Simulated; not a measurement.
**Nudged elastic band run: CH5BF**

Input file:

```yaml
crystal:
  periodic: [false, false, false]
  atoms:
    - { symbol: B, position_ang: [0.021958, -0.000502, -0.519828] }
    - { symbol: H, position_ang: [0.009897, -0.002811, 0.679331] }
    - { symbol: H, position_ang: [1.02047, -7.7e-05, -1.184485] }
    - { symbol: F, position_ang: [-1.13728, 0.001857, -1.151784] }
    - { symbol: C, position_ang: [-0.006803, 0.00037, 3.716744] }
    - { symbol: H, position_ang: [-0.590845, -0.91107, 3.718954] }
    - { symbol: H, position_ang: [1.074587, -0.04952, 3.715736] }
    - { symbol: H, position_ang: [-0.504483, 0.961652, 3.721832] }
magnetization:
  spin_polarized: true
  initial_magnetization: 1
basis:
  gaussian: { orbitals: "6-31G*" }
hamiltonian:
  xc: pbe0
neb:
  order_check: false
  images: 7
  f_tol: 0.05
  max_iterations: 60
  final_atoms:
    - { symbol: B, position_ang: [-0.02791895, 0.00063827, -0.76710529] }
    - { symbol: H, position_ang: [-0.05959485, 0.00091953, 2.15435258] }
    - { symbol: H, position_ang: [1.0557622, 0.00098428, -1.29912773] }
    - { symbol: F, position_ang: [-1.12386044, -0.00125405, -1.47585488] }
    - { symbol: C, position_ang: [-0.00338361, -9.668e-05, 3.24729885] }
    - { symbol: H, position_ang: [-0.54047483, -0.8669289, 3.64030858] }
    - { symbol: H, position_ang: [1.04296673, -0.0492126, 3.55900734] }
    - { symbol: H, position_ang: [-0.45599523, 0.91484915, 3.63762055] }
  initial_path:
    images:
      - { positions_ang: [[0.021958, -0.000502, -0.519828], [0.009897, -0.002811, 0.679331], [1.02047, -7.7e-05, -1.184485], [-1.13728, 0.001857, -1.151784], [-0.006803, 0.00037, 3.716744], [-0.590845, -0.91107, 3.718954], [1.074587, -0.04952, 3.715736], [-0.504483, 0.961652, 3.721832]] }
      - { positions_ang: [[0.01671154, -0.00033276, -0.38986877], [0.0074453, -0.00210333, 0.86950041], [1.02331159, 7.409e-05, -1.03695369], [-1.13839083, 0.00137434, -1.02901078], [-0.0052956, 0.0002444, 3.50006009], [-0.58464721, -0.90351011, 3.59423231], [1.06699356, -0.04945999, 3.5920878], [-0.49862735, 0.95361235, 3.59645263]] }
      - { positions_ang: [[0.01146509, -0.00016353, -0.25990954], [0.0049936, -0.00139567, 1.05966982], [1.02615318, 0.00022519, -0.88942238], [-1.13950166, 0.00089168, -0.90623756], [-0.00378821, 0.00011881, 3.28337619], [-0.57844942, -0.89595021, 3.46951062], [1.05940012, -0.04939998, 3.46843959], [-0.49277169, 0.9455727, 3.47107326]] }
      - { positions_ang: [[0.00621863, 5.71e-06, -0.12995031], [0.00254189, -0.000688, 1.24983923], [1.02899478, 0.00037628, -0.74189107], [-1.1406125, 0.00040902, -0.78346434], [-0.00228081, -6.79e-06, 3.06669228], [-0.57225164, -0.88839032, 3.34478893], [1.05180668, -0.04933996, 3.34479139], [-0.48691604, 0.93753306, 3.34569389]] }
      - { positions_ang: [[0.00097217, 0.00017495, 8.92e-06], [9.019e-05, 1.967e-05, 1.44000864], [1.03183637, 0.00052738, -0.59435977], [-1.14172333, -7.364e-05, -0.66069112], [-0.00077341, -0.00013238, 2.85000837], [-0.56605385, -0.88083043, 3.22006725], [1.04421325, -0.04927995, 3.22114318], [-0.48106039, 0.92949341, 3.22031452]] }
      - { positions_ang: [[-0.00625061, 0.00029078, -0.19176963], [-0.01483107, 0.00024463, 1.61859463], [1.03781783, 0.0006416, -0.77055176], [-1.13725761, -0.00036874, -0.86448206], [-0.00142596, -0.00012346, 2.94933099], [-0.55965909, -0.87735504, 3.32512758], [1.04390162, -0.04926312, 3.30560922], [-0.4747941, 0.92583234, 3.32464103]] }
      - { positions_ang: [[-0.01347339, 0.00040661, -0.38354819], [-0.02975233, 0.0004696, 1.79718061], [1.04379928, 0.00075583, -0.94674375], [-1.13279188, -0.00066384, -1.068273], [-0.00207851, -0.00011453, 3.04865361], [-0.55326434, -0.87387966, 3.43018791], [1.04358999, -0.04924628, 3.39007526], [-0.46852781, 0.92217128, 3.42896754]] }
      - { positions_ang: [[-0.02069617, 0.00052244, -0.57532674], [-0.04467359, 0.00069456, 1.9757666], [1.04978074, 0.00087006, -1.12293574], [-1.12832616, -0.00095895, -1.27206394], [-0.00273106, -0.00010561, 3.14797623], [-0.54686959, -0.87040428, 3.53524825], [1.04327836, -0.04922944, 3.4745413], [-0.46226152, 0.91851021, 3.53329404]] }
      - { positions_ang: [[-0.02791895, 0.00063827, -0.76710529], [-0.05959485, 0.00091953, 2.15435258], [1.0557622, 0.00098428, -1.29912773], [-1.12386044, -0.00125405, -1.47585488], [-0.00338361, -9.668e-05, 3.24729885], [-0.54047483, -0.8669289, 3.64030858], [1.04296673, -0.0492126, 3.55900734], [-0.45599523, 0.91484915, 3.63762055]] }
```

Run as:

```bash
$ dft run input.yaml --threads 1 --pin off --max-ram 2048MiB --backend cpu --events-out ev --progress --plain --runs-dir out
```

Output, in part (warnings, iteration lines):

```
NEB end point (image 0): max|allowed force component| = 3.537e-3 eV/Å (the criterion of neb.relax_end_points is 1.000e-2)
NEB end point (image 8): max|allowed force component| = 1.290e-2 eV/Å (the criterion of neb.relax_end_points is 1.000e-2)
NEB iter   1: max|band force component| = 2.843e0 eV/Å  barrier→ = 0.5719 eV  barrier← = 0.7355 eV  Δτ_max = 0.1302 Å  (231 SCF iters)
NEB iter   2: max|band force component| = 1.766e0 eV/Å  barrier→ = 0.5284 eV  barrier← = 0.6920 eV  Δτ_max = 0.1889 Å  (215 SCF iters)
NEB iter   3: max|band force component| = 3.517e0 eV/Å  barrier→ = 0.4871 eV  barrier← = 0.6507 eV  Δτ_max = 0.1041 Å  (209 SCF iters)
NEB iter   4: max|band force component| = 8.228e-1 eV/Å  barrier→ = 0.4608 eV  barrier← = 0.6244 eV  Δτ_max = 0.2000 Å  (206 SCF iters)
NEB iter   5: max|band force component| = 7.069e0 eV/Å  barrier→ = 0.8978 eV  barrier← = 1.0613 eV  Δτ_max = 0.0997 Å  (216 SCF iters)
NEB iter   6: max|band force component| = 2.116e0 eV/Å  barrier→ = 0.3816 eV  barrier← = 0.5452 eV  Δτ_max = 0.1993 Å  (209 SCF iters)
NEB iter   7: max|band force component| = 9.033e-1 eV/Å  barrier→ = 0.6249 eV  barrier← = 0.7885 eV  Δτ_max = 0.1954 Å  (222 SCF iters)
NEB iter   8: max|band force component| = 2.279e0 eV/Å  barrier→ = 0.5311 eV  barrier← = 0.6947 eV  Δτ_max = 0.1001 Å  (220 SCF iters)
NEB iter   9: max|band force component| = 9.250e-1 eV/Å  barrier→ = 0.4886 eV  barrier← = 0.6522 eV  Δτ_max = 0.2000 Å  (213 SCF iters)
NEB iter  10: max|band force component| = 1.222e0 eV/Å  barrier→ = 0.2326 eV  barrier← = 0.3962 eV  Δτ_max = 0.1016 Å  (219 SCF iters)
NEB iter  11: max|band force component| = 3.600e0 eV/Å  barrier→ = 0.2693 eV  barrier← = 0.4329 eV  Δτ_max = 0.0511 Å  (212 SCF iters)
NEB iter  12: max|band force component| = 1.084e0 eV/Å  barrier→ = 0.1640 eV  barrier← = 0.3276 eV  Δτ_max = 0.0992 Å  (205 SCF iters)
NEB iter  13: max|band force component| = 6.244e-1 eV/Å  barrier→ = 0.1552 eV  barrier← = 0.3188 eV  Δτ_max = 0.0992 Å  (207 SCF iters)
NEB iter  14: max|band force component| = 2.276e0 eV/Å  barrier→ = 0.1842 eV  barrier← = 0.3478 eV  Δτ_max = 0.0505 Å  (209 SCF iters)
NEB iter  15: max|band force component| = 9.815e-1 eV/Å  barrier→ = 0.1516 eV  barrier← = 0.3152 eV  Δτ_max = 0.1003 Å  (212 SCF iters)
NEB iter  16: max|band force component| = 1.068e0 eV/Å  barrier→ = 0.2521 eV  barrier← = 0.4157 eV  Δτ_max = 0.0503 Å  (205 SCF iters)
NEB iter  17: max|band force component| = 4.258e-1 eV/Å  barrier→ = 0.1878 eV  barrier← = 0.3514 eV  CI = image 3  Δτ_max = 0.0998 Å  (213 SCF iters)
NEB iter  18: max|band force component| = 5.789e-1 eV/Å  barrier→ = 0.2787 eV  barrier← = 0.4423 eV  CI = image 3  Δτ_max = 0.0500 Å  (205 SCF iters)
NEB iter  19: max|band force component| = 6.750e-1 eV/Å  barrier→ = 0.2936 eV  barrier← = 0.4572 eV  CI = image 3  Δτ_max = 0.0251 Å  (204 SCF iters)
NEB iter  20: max|band force component| = 6.219e-1 eV/Å  barrier→ = 0.2977 eV  barrier← = 0.4613 eV  CI = image 3  Δτ_max = 0.0500 Å  (204 SCF iters)
NEB iter  21: max|band force component| = 1.817e0 eV/Å  barrier→ = 0.3120 eV  barrier← = 0.4756 eV  CI = image 3  Δτ_max = 0.0252 Å  (203 SCF iters)
NEB iter  22: max|band force component| = 6.230e-1 eV/Å  barrier→ = 0.3137 eV  barrier← = 0.4773 eV  CI = image 3  Δτ_max = 0.0250 Å  (211 SCF iters)
NEB iter  23: max|band force component| = 6.350e-1 eV/Å  barrier→ = 0.3191 eV  barrier← = 0.4827 eV  CI = image 3  Δτ_max = 0.0500 Å  (214 SCF iters)
NEB iter  24: max|band force component| = 6.380e-1 eV/Å  barrier→ = 0.3235 eV  barrier← = 0.4871 eV  CI = image 3  Δτ_max = 0.0500 Å  (205 SCF iters)
NEB iter  25: max|band force component| = 7.129e-1 eV/Å  barrier→ = 0.3531 eV  barrier← = 0.5167 eV  CI = image 3  Δτ_max = 0.0250 Å  (191 SCF iters)
NEB iter  26: max|band force component| = 7.341e-1 eV/Å  barrier→ = 0.3606 eV  barrier← = 0.5242 eV  CI = image 3  Δτ_max = 0.0125 Å  (200 SCF iters)
NEB iter  27: max|band force component| = 7.324e-1 eV/Å  barrier→ = 0.3667 eV  barrier← = 0.5303 eV  CI = image 3  Δτ_max = 0.0250 Å  (190 SCF iters)
NEB iter  28: max|band force component| = 7.462e-1 eV/Å  barrier→ = 0.3782 eV  barrier← = 0.5418 eV  CI = image 3  Δτ_max = 0.0501 Å  (199 SCF iters)
NEB iter  29: max|band force component| = 2.492e0 eV/Å  barrier→ = 0.4402 eV  barrier← = 0.6038 eV  CI = image 3  Δτ_max = 0.0250 Å  (197 SCF iters)
NEB iter  30: max|band force component| = 1.050e0 eV/Å  barrier→ = 0.4614 eV  barrier← = 0.6250 eV  CI = image 3  Δτ_max = 0.0501 Å  (206 SCF iters)
NEB iter  31: max|band force component| = 6.202e-1 eV/Å  barrier→ = 0.4970 eV  barrier← = 0.6606 eV  CI = image 3  Δτ_max = 0.0498 Å  (210 SCF iters)
NEB iter  32: max|band force component| = 1.165e0 eV/Å  barrier→ = 0.5055 eV  barrier← = 0.6691 eV  CI = image 3  Δτ_max = 0.0251 Å  (210 SCF iters)
NEB iter  33: max|band force component| = 3.044e-1 eV/Å  barrier→ = 0.5010 eV  barrier← = 0.6646 eV  CI = image 3  Δτ_max = 0.0251 Å  (204 SCF iters)
NEB iter  34: max|band force component| = 1.424e-1 eV/Å  barrier→ = 0.5024 eV  barrier← = 0.6660 eV  CI = image 3  Δτ_max = 0.0500 Å  (211 SCF iters)
NEB iter  35: max|band force component| = 6.191e-1 eV/Å  barrier→ = 0.5028 eV  barrier← = 0.6664 eV  CI = image 3  Δτ_max = 0.0253 Å  (216 SCF iters)
NEB iter  36: max|band force component| = 2.754e-1 eV/Å  barrier→ = 0.5025 eV  barrier← = 0.6661 eV  CI = image 3  Δτ_max = 0.0501 Å  (196 SCF iters)
NEB iter  37: max|band force component| = 2.769e-1 eV/Å  barrier→ = 0.5018 eV  barrier← = 0.6654 eV  CI = image 3  Δτ_max = 0.0504 Å  (193 SCF iters)
NEB iter  38: max|band force component| = 6.825e-1 eV/Å  barrier→ = 0.5010 eV  barrier← = 0.6646 eV  CI = image 3  Δτ_max = 0.0248 Å  (203 SCF iters)
NEB iter  39: max|band force component| = 1.498e-1 eV/Å  barrier→ = 0.5005 eV  barrier← = 0.6641 eV  CI = image 3  Δτ_max = 0.0495 Å  (186 SCF iters)
NEB iter  40: max|band force component| = 7.296e-1 eV/Å  barrier→ = 0.4999 eV  barrier← = 0.6635 eV  CI = image 3  Δτ_max = 0.0251 Å  (188 SCF iters)
NEB iter  41: max|band force component| = 3.547e-1 eV/Å  barrier→ = 0.4991 eV  barrier← = 0.6627 eV  CI = image 3  Δτ_max = 0.0495 Å  (188 SCF iters)
NEB iter  42: max|band force component| = 7.043e-1 eV/Å  barrier→ = 0.4981 eV  barrier← = 0.6617 eV  CI = image 3  Δτ_max = 0.0251 Å  (194 SCF iters)
NEB iter  43: max|band force component| = 4.715e-1 eV/Å  barrier→ = 0.4971 eV  barrier← = 0.6607 eV  CI = image 3  Δτ_max = 0.0251 Å  (207 SCF iters)
NEB iter  44: max|band force component| = 6.083e-2 eV/Å  barrier→ = 0.4962 eV  barrier← = 0.6598 eV  CI = image 3  Δτ_max = 0.0499 Å  (213 SCF iters)
NEB iter  45: max|band force component| = 2.045e0 eV/Å  barrier→ = 0.4951 eV  barrier← = 0.6587 eV  CI = image 3  Δτ_max = 0.0250 Å  (201 SCF iters)
NEB iter  46: max|band force component| = 3.934e-1 eV/Å  barrier→ = 0.4931 eV  barrier← = 0.6567 eV  CI = image 3  Δτ_max = 0.0498 Å  (206 SCF iters)
NEB iter  47: max|band force component| = 4.076e-1 eV/Å  barrier→ = 0.4923 eV  barrier← = 0.6559 eV  CI = image 3  Δτ_max = 0.0250 Å  (189 SCF iters)
NEB iter  48: max|band force component| = 8.109e-1 eV/Å  barrier→ = 0.4910 eV  barrier← = 0.6546 eV  CI = image 3  Δτ_max = 0.0125 Å  (194 SCF iters)
NEB iter  49: max|band force component| = 1.176e-1 eV/Å  barrier→ = 0.4906 eV  barrier← = 0.6542 eV  CI = image 3  Δτ_max = 0.0250 Å  (185 SCF iters)
NEB iter  50: max|band force component| = 8.714e-2 eV/Å  barrier→ = 0.4896 eV  barrier← = 0.6532 eV  CI = image 3  Δτ_max = 0.0251 Å  (206 SCF iters)
NEB iter  51: max|band force component| = 2.321e-1 eV/Å  barrier→ = 0.4884 eV  barrier← = 0.6520 eV  CI = image 3  Δτ_max = 0.0125 Å  (205 SCF iters)
NEB iter  52: max|band force component| = 9.210e-2 eV/Å  barrier→ = 0.4877 eV  barrier← = 0.6513 eV  CI = image 3  Δτ_max = 0.0250 Å  (188 SCF iters)
NEB iter  53: max|band force component| = 6.099e-1 eV/Å  barrier→ = 0.4863 eV  barrier← = 0.6499 eV  CI = image 3  Δτ_max = 0.0126 Å  (203 SCF iters)
NEB iter  54: max|band force component| = 2.574e-1 eV/Å  barrier→ = 0.4857 eV  barrier← = 0.6493 eV  CI = image 3  Δτ_max = 0.0250 Å  (169 SCF iters)
NEB iter  55: max|band force component| = 2.318e-1 eV/Å  barrier→ = 0.4851 eV  barrier← = 0.6487 eV  CI = image 3  Δτ_max = 0.0126 Å  (172 SCF iters)
NEB iter  56: max|band force component| = 5.524e-1 eV/Å  barrier→ = 0.4843 eV  barrier← = 0.6479 eV  CI = image 3  Δτ_max = 0.0063 Å  (173 SCF iters)
NEB iter  57: max|band force component| = 2.414e-1 eV/Å  barrier→ = 0.4839 eV  barrier← = 0.6475 eV  CI = image 3  Δτ_max = 0.0125 Å  (171 SCF iters)
NEB iter  58: max|band force component| = 1.128e-1 eV/Å  barrier→ = 0.4829 eV  barrier← = 0.6465 eV  CI = image 3  Δτ_max = 0.0250 Å  (183 SCF iters)
NEB iter  59: max|band force component| = 1.936e-1 eV/Å  barrier→ = 0.4809 eV  barrier← = 0.6445 eV  CI = image 3  Δτ_max = 0.0125 Å  (203 SCF iters)
NEB iter  60: max|band force component| = 1.321e-1 eV/Å  barrier→ = 0.4796 eV  barrier← = 0.6432 eV  CI = image 3  Δτ_max = 0.0125 Å  (181 SCF iters)
Error: NEB band did not converge after 60 iterations: max|band force component| = 1.32e-1 eV/Å (threshold 5.0e-2); raise `neb.max_iterations` in a new run, which can start from the last band evaluated (`neb.initial_path`, with `crystal.atoms` and `neb.final_atoms` set to its first and last images), …
```

The run ended unconverged. The band didn't meet its force threshold, so its energies are provisional: the largest band force was still 0.13 eV/Å, and over the last iterations the top stayed at 0.48 eV.

Final band (atoms are numbered from 1 in the order of the input):

| image | path coordinate (Å) | energy (eV) | B1–H2 (Å) | H2–C5 (Å) |
| --- | --- | --- | --- | --- |
| 0 | 0.00 | 0.00 | 1.20 | 3.04 |
| 1 | 0.79 | 0.02 | 1.20 | 2.62 |
| 2 | 1.58 | 0.08 | 1.20 | 2.28 |
| 3 | 2.37 | 0.48 | 1.32 | 1.49 |
| 4 | 3.04 | -0.12 | 2.10 | 1.10 |
| 5 | 3.72 | -0.15 | 2.67 | 1.09 |
| 6 | 4.39 | -0.15 | 2.79 | 1.09 |
| 7 | 5.07 | -0.16 | 2.87 | 1.09 |
| 8 | 5.74 | -0.16 | 2.92 | 1.09 |

Time of the run: 12 min on 1 thread of Arm Neoverse V2, on a shared host, peak memory 0.12 GiB.
